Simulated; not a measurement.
Input file:

```yaml
crystal:
  periodic: [false, false, false]
  atoms:
    - {symbol: W, position_ang: [0.001411, 0.000530, -0.008046]}
    - {symbol: H, position_ang: [1.475460, 0.023078, 0.492448]}
    - {symbol: H, position_ang: [-0.921242, 1.388067, 0.481669]}
    - {symbol: H, position_ang: [-0.811656, -1.507863, 0.493480]}
basis:
  gaussian: {orbitals: def2-SVP}
magnetization: {spin_polarized: false, initial_magnetization: 3}
correlation: {active_space: {ras: {orbitals: [3, 3, 37], electrons: 9, max_holes: 2, max_particles: 2}, fixed_orbitals: true}}
accuracy: high
output: {forces: true}
```

```sh
$ dft run in.yaml --threads 1 --pin off --events-out ev --progress --plain --max-ram 2393MiB
```

Output:

```
1018 factors; integrals over basis functions are off by at most 3.1e-9 eV
mean field evaluation 1: about -1849.6280 eV, gradient 1.2e1 eV
mean field evaluation 2: about -1849.7126 eV, gradient 1.2e1 eV
mean field evaluation 4: about -1850.8372 eV, gradient 1.7e0 eV
mean field evaluation 8: about -1850.8860 eV, gradient 3.5e-1 eV
mean field evaluation 16: about -1850.8876 eV, gradient 2.7e-6 eV
mean field -1850.88764577 eV, -68.0188664052 hartree, gradient 9.1e-8 eV, S^2 3.750000; 0 other end points of the search recorded, 0 dependent functions left out
reference -1850.88764577 eV, -68.0188664052 hartree; 10, 7 occupied and 37, 40 virtual orbitals, 1018 factors
state -1855.11379456 eV, -68.1741745089 hartree
the calculation of the forces begins
Total energy: -1855.11379456 eV, -68.1741745089 hartree
Atom 0 at     0.001411     0.000530    -0.008046 Å, force    -3.808839    -0.691421    -0.633955 eV/Å
Atom 1 at     1.475460     0.023078     0.492448 Å, force     3.110974     0.126465     1.052804 eV/Å
Atom 2 at    -0.921242     1.388067     0.481669 Å, force     0.251100    -0.160522    -0.106010 eV/Å
Atom 3 at    -0.811656    -1.507863     0.493480 Å, force     0.446765     0.725478    -0.312840 eV/Å
Dipole moment:     0.125950     0.038007    -0.451550 e Å
```

Natural occupations: 1.9630 1.9564 1.9530 0.9902 0.9901 0.9900 0.0298 0.0279 0.0212 0.0070 0.0068 0.0065 0.0063 0.0058 0.0057 0.0055 0.0054 0.0047 0.0035 0.0031 0.0030 0.0029 0.0019 0.0016.

Forces (eV/Å):
```
W   -3.809 -0.691 -0.634
H    3.111  0.126  1.053
H    0.251 -0.161 -0.106
H    0.447  0.725 -0.313
```

Ran on 1 thread of Intel Xeon, shared host: 32 s wall, 0.26 GiB peak host memory.
